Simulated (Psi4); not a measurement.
# C2H5B− (SMILES [BH2-]C=C) at USVWN-RPA/cc-pVDZ-F12 (Cholesky decomposition)

Aim: the energy difference between two shapes of C2H5B− at USVWN-RPA/cc-pVDZ-F12 (Cholesky decomposition), from 2 runs. 

The results are computed with Psi4 1.11.

## Step 1: The structure to begin with

C2H5B− has 8 atoms, charge -1, and is taken as a doublet. As SMILES, `[BH2-]C=C`. Geometry: relaxed at GFN2-xTB.

Bond lengths: B1–C2 1.488 Å, C2–C3 1.392 Å, B1–H4 1.207 Å, B1–H5 1.213 Å, C2–H6 1.102 Å, C3–H7 1.088 Å, C3–H8 1.083 Å. Angles: B1–C2–C3 128.9°, B1–C2–H6 118.3°, C3–C2–H6 112.7°, C2–B1–H4 123.0°, C2–B1–H5 121.0°, C2–C3–H7 123.1°, C2–C3–H8 121.5°, H4–B1–H5 116.0°, H7–C3–H8 115.4°.

## Step 2: The charge distribution at USVWN-RPA/cc-pVDZ-F12 (Cholesky decomposition)

The input, input.json:

```json
{
  "schema_name": "qcschema_input",
  "schema_version": 1,
  "molecule": {
    "schema_name": "qcschema_molecule",
    "schema_version": 2,
    "symbols": ["B", "C", "C", "H", "H", "H", "H", "H"],
    "geometry": [-1.53092383, 1.52961991, -1.21709701, 0.54847411, 0.54327736, 0.39799522, 1.17019401, -1.95159576, 0.95155269, -3.01050379, 0.1745729, -2.30108171, -1.82957614, 3.78217345, -1.51389739, 1.82003303, 1.91274299, 1.31885876, 2.73853441, -2.47476644, 2.17437557, 0.09378711, -3.51602443, 0.18929387],
    "molecular_charge": -1,
    "molecular_multiplicity": 2
  },
  "driver": "energy",
  "model": {
    "method": "svwn",
    "basis": "cc-pVDZ-F12"
  },
  "keywords": {
    "reference": "uks",
    "scf_type": "cd",
    "scf_properties": ["MULLIKEN_CHARGES", "ESP_AT_NUCLEI"]
  }
}
```

Launch:

```bash
psi4 --qcschema input.json -n 1 --memory 1600MB
```

stdout:

```text
[...]
  Running in c1 symmetry.
[...]
  Nuclear repulsion =   57.311993726546874
[...]
  Multiplicity = 2
[...]
  Nalpha       = 12
  Nbeta        = 11
[...]
    Number of basis functions: 135
[...]
   @UKS iter   1:  -102.64667350811318    2.10227e-02   8.62189e-03 DIIS/ADIIS
[...]
   @UKS iter  11:  -103.45870463070128   -1.86083e-08   2.28580e-07 DIIS
[...]
   @S^2 Observed:                7.524996253E-01
[...]
    Orbital Energies [Eh]
    ---------------------
    Alpha Occupied:
       1A     -9.598954     2A     -9.583105     3A     -6.190205
       4A     -0.490211     5A     -0.342402     6A     -0.247804
       7A     -0.210520     8A     -0.162576     9A     -0.100610
      10A     -0.079678    11A     -0.077097    12A      0.058401
    Alpha Virtual:
      13A      0.102546    14A      0.110658    15A      0.111369
      16A      0.113988    17A      0.137446    18A      0.154936
      19A      0.167470    20A      0.182339    21A      0.186500
      22A      0.204098    23A      0.209948    24A      0.234320
      25A      0.245236    26A      0.276318    27A      0.292106
[...]
  @UKS Final Energy:  -103.45870463070128
   => Energetics <=
    Nuclear Repulsion Energy =             57.3119937265468735
    One-Electron Energy =                -256.2712729279549535
    Two-Electron Energy =                 111.7227068903306844
    DFT Exchange-Correlation Energy =     -16.2221323196238743
    Empirical Dispersion Energy =           0.0000000000000000
    VV10 Nonlocal Energy =                  0.0000000000000000
    Total Energy =                       -103.4587046307012770
[...]
 Multipole Moments:
 ------------------------------------------------------------------------------------
     Multipole            Electronic (a.u.)      Nuclear  (a.u.)        Total (a.u.)
 ------------------------------------------------------------------------------------
 L = 1.  Multiply by 2.5417464519 to convert [e a0] to [Debye]
 Dipole X            :          0.3130332            0.5028172            0.8158504
 Dipole Y            :          0.1686174           -0.8231231           -0.6545056
 Dipole Z            :          0.2292087            0.4171896            0.6463983
 Magnitude           :                                                    1.2295610
[...]
  Mulliken Charges: (a.u.)
   Center  Symbol    Alpha    Beta     Spin     Total
       1     B     3.00901  2.38773  0.62128 -0.39674
       2     C     3.14137  3.10308  0.03829 -0.24444
       3     C     3.48737  3.03091  0.45645 -0.51828
       4     H     0.52101  0.55327 -0.03226 -0.07428
       5     H     0.51707  0.55578 -0.03871 -0.07285
       6     H     0.44994  0.45691 -0.00697  0.09314
       7     H     0.44023  0.45927 -0.01905  0.10050
       8     H     0.43400  0.45304 -0.01904  0.11296
   Total alpha = 12.00000, Total beta = 11.00000, Total charge = -1.00000
[...]
```

The result, in JSON:

```text
{
 "driver": "energy",
 "model": {
  "method": "svwn",
  "basis": "cc-pVDZ-F12"
 },
 "success": true,
 "return_result": -103.45870463070128,
 "properties": {
  "calcinfo_nbasis": 135,
  "calcinfo_nmo": 135,
  "calcinfo_nalpha": 12,
  "calcinfo_nbeta": 11,
  "calcinfo_natom": 8,
  "nuclear_repulsion_energy": 57.31199372654687,
  "return_energy": -103.45870463070128,
  "scf_one_electron_energy": -256.27127292795495,
  "scf_two_electron_energy": 111.72270689033068,
  "scf_xc_energy": -16.222132319623874,
  "scf_dipole_moment": [0.8158504454281441, -0.6545056467375481, 0.6463983118072718],
  "scf_total_energy": -103.45870463070128,
  "scf_iterations": 11
 }
}
```

It took 9.6 s on 1 thread of Intel Xeon 6975P-C (Granite Rapids), shared host; peak memory 0.43 GiB.

Atomic charges (e):

```
atom  Mulliken
  B1    -0.397
  C2    -0.244
  C3    -0.518
  H4    -0.074
  H5    -0.073
  H6    +0.093
  H7    +0.101
  H8    +0.113
```

## Step 3: The distorted shape

The input, c2h5b.json:

```json
{
  "schema_name": "qcschema_input",
  "schema_version": 1,
  "molecule": {
    "schema_name": "qcschema_molecule",
    "schema_version": 2,
    "symbols": ["B", "C", "C", "H", "H", "H", "H", "H"],
    "geometry": [-1.71326917, 1.49397212, -1.45262869, 0.48984725, 0.50673384, 0.56548354, 1.25603481, -2.0093061, 0.95444586, -2.91611764, 0.21392834, -2.28223736, -1.97981126, 4.20440252, -1.46023673, 1.78552285, 1.94144793, 1.24873669, 2.91500648, -2.28941454, 2.14292864, 0.17496596, -2.9492143, -0.02019172],
    "molecular_charge": -1,
    "molecular_multiplicity": 2
  },
  "driver": "energy",
  "model": {
    "method": "svwn",
    "basis": "cc-pVDZ-F12"
  },
  "keywords": {
    "reference": "uks",
    "scf_type": "cd",
    "scf_properties": ["MULLIKEN_CHARGES", "ESP_AT_NUCLEI"]
  }
}
```

Launch:

```bash
psi4 --qcschema c2h5b.json -n 1 --memory 1600MB
```

stdout, shortened:

```text
[...]
  Running in c1 symmetry.
[...]
  Nuclear repulsion =   56.402226930221474
[...]
  Multiplicity = 2
[...]
  Nalpha       = 12
  Nbeta        = 11
[...]
    Number of basis functions: 135
[...]
   @UKS iter   1:  -102.58059045913809   -2.63334e-02   8.52648e-03 ADIIS/DIIS
[...]
   @UKS iter  11:  -103.37522649343180   -4.33695e-08   5.01872e-07 DIIS
[...]
   @S^2 Observed:                7.528900954E-01
[...]
  @UKS Final Energy:  -103.37522649343180
   => Energetics <=
    Nuclear Repulsion Energy =             56.4022269302214738
    One-Electron Energy =                -254.1245656842093013
    Two-Electron Energy =                 110.5664544606283073
    DFT Exchange-Correlation Energy =     -16.2193422000722691
    Empirical Dispersion Energy =           0.0000000000000000
    VV10 Nonlocal Energy =                  0.0000000000000000
    Total Energy =                       -103.3752264934317964
[...]
 Multipole Moments:
 ------------------------------------------------------------------------------------
     Multipole            Electronic (a.u.)      Nuclear  (a.u.)        Total (a.u.)
 ------------------------------------------------------------------------------------
 L = 1.  Multiply by 2.5417464519 to convert [e a0] to [Debye]
 Dipole X            :          0.1700289            0.7524401            0.9224691
 Dipole Y            :         -0.8188265           -0.1753827           -0.9942092
 Dipole Z            :          0.1993928            0.4566291            0.6560219
 Magnitude           :                                                    1.5065742
[...]
  Mulliken Charges: (a.u.)
   Center  Symbol    Alpha    Beta     Spin     Total
       1     B     3.12588  2.36782  0.75806 -0.49370
       2     C     3.15093  3.13706  0.01387 -0.28799
       3     C     3.46168  3.13019  0.33148 -0.59187
       4     H     0.44990  0.47851 -0.02861  0.07159
       5     H     0.54685  0.58913 -0.04227 -0.13598
       6     H     0.44610  0.45190 -0.00580  0.10200
       7     H     0.43888  0.45326 -0.01438  0.10786
       8     H     0.37978  0.39213 -0.01235  0.22809
   Total alpha = 12.00000, Total beta = 11.00000, Total charge = -1.00000
[...]
```

The result, in JSON:

```text
{
 "driver": "energy",
 "model": {
  "method": "svwn",
  "basis": "cc-pVDZ-F12"
 },
 "success": true,
 "return_result": -103.3752264934318,
 "properties": {
  "calcinfo_nbasis": 135,
  "calcinfo_nmo": 135,
  "calcinfo_nalpha": 12,
  "calcinfo_nbeta": 11,
  "calcinfo_natom": 8,
  "nuclear_repulsion_energy": 56.402226930221474,
  "return_energy": -103.3752264934318,
  "scf_one_electron_energy": -254.1245656842093,
  "scf_two_electron_energy": 110.56645446062831,
  "scf_xc_energy": -16.21934220007227,
  "scf_dipole_moment": [0.9224690859768019, -0.9942091609233485, 0.6560219257347684],
  "scf_total_energy": -103.3752264934318,
  "scf_iterations": 11
 }
}
```

It took 9.6 s on 1 thread of Intel Xeon 6975P-C (Granite Rapids), shared host; peak memory 0.43 GiB.

Atomic charges (e):

```
atom  Mulliken
  B1    -0.494
  C2    -0.288
  C3    -0.592
  H4    +0.072
  H5    -0.136
  H6    +0.102
  H7    +0.108
  H8    +0.228
```

## Step 4: What came out

At USVWN-RPA/cc-pVDZ-F12 (Cholesky decomposition):

```
                                           quantity          value
                          first shape: total energy  -103.45870 Eh
    first shape: HOMO energy (highest over α and β)        1.59 eV
     first shape: LUMO energy (lowest over α and β)        2.23 eV
                                  first shape: ⟨S²⟩          0.752
                      distorted shape: total energy  -103.37523 Eh
distorted shape: HOMO energy (highest over α and β)        1.52 eV
 distorted shape: LUMO energy (lowest over α and β)        2.17 eV
                              distorted shape: ⟨S²⟩          0.753
             energy change with the atoms displaced       2.272 eV
```

With the atoms displaced the energy rises by 2.27 eV (219 kJ/mol). The first shape isn't relaxed at this level, so the change isn't measured from a minimum. The HOMO (first shape) lies at positive energy, 1.59 eV; only total energies tell whether the electron is bound. Mulliken charges (distorted shape) run from -0.59 on C3 to +0.23 on H8. The HOMO (distorted shape) lies at positive energy, 1.52 eV; only total energies tell whether the electron is bound.
